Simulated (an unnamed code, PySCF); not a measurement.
Wanted: the gas-phase enthalpy of formation of ClC(Cl)C(Cl)Cl at 298 K. Reaction (SMILES): ClC(Cl)C(Cl)Cl + 4 C (CH4) → CC (C2H6) [ethane] + 4 CCl (CH3Cl); bond separation energy.

Geometries: B3LYP-D3(BJ)/def2-TZVP minima from the unnamed code, one conformer each, not searched for the lowest. Cores are frozen in the correlated levels unless marked. Open shells are spin-unrestricted. Spin-orbit coupling is left out. No relativistic terms. CBS(X,Y): correlation extrapolated as X^-3; Hartree-Fock from the larger set. The bracket is a focal-point correction in the basis named. Thermal terms are rigid-rotor harmonic-oscillator values from B3LYP-D3(BJ) frequencies (PySCF) at 298.15 K and 1 atm. 1 Eh = 627.5095 kcal/mol. PBE is always shown; the other two functionals were drawn at random. The atomisation route leaves out scalar relativity and anharmonic zero-point terms, the atoms' spin-orbit terms, and in the frozen-core level the core correlation. Atomic data: G2/97 table in ASE.

Tabulated enthalpies of formation of the partners: C (CH4) -17.8 kcal/mol, ATcT 1.112; CC (C2H6) -20.0 kcal/mol, ATcT 1.112; CCl (CH3Cl) -19.7 kcal/mol, ATcT 1.112. G2/97 and CRC values are older and not checked against later work.

| level | computed ΔH of the reaction (kcal/mol) | ΔHf by atomisation and measured atoms (kcal/mol) |
|---|---|---|
| PBE/def2-TZVPD (unnamed code) | 6.2 | -60.1 |
| B3LYP-D3(BJ)/def2-TZVPD (unnamed code + dftd3) | 6.6 | -30.7 |
| wB97X-V/def2-TZVPD (unnamed code) | 5.9 | -40.2 |
| RI-MP2/CBS(cc-pV(T+d)Z,cc-pV(Q+d)Z)+[CCSD(T)-MP2]/cc-pV(T+d)Z (unnamed code) | 8.6 | -39.0 |

**Question.** Derive ΔHf from the reaction at each level, and compare how far the levels part by the two routes.

**Answer.** 
The partners sum to -27.6 kcal/mol (products minus other reactants), so ΔHf = (-27.6 - ΔH):
- PBE/def2-TZVPD: -33.8; errors +1.9 by the reaction, -24.4 by atomisation
- B3LYP-D3(BJ)/def2-TZVPD: -34.2; errors +1.5 by the reaction, +5.0 by atomisation
- wB97X-V/def2-TZVPD: -33.5; errors +2.2 by the reaction, -4.5 by atomisation
- RI-MP2/CBS(cc-pV(T+d)Z,cc-pV(Q+d)Z)+[CCSD(T)-MP2]/cc-pV(T+d)Z: -36.2; errors -0.5 by the reaction, -3.3 by atomisation
All levels span 2.7 kcal/mol by the reaction and 29.4 by atomisation; without PBE they span 2.7 and 9.5. The errors are against the measured -35.7 kcal/mol (CRC Handbook).
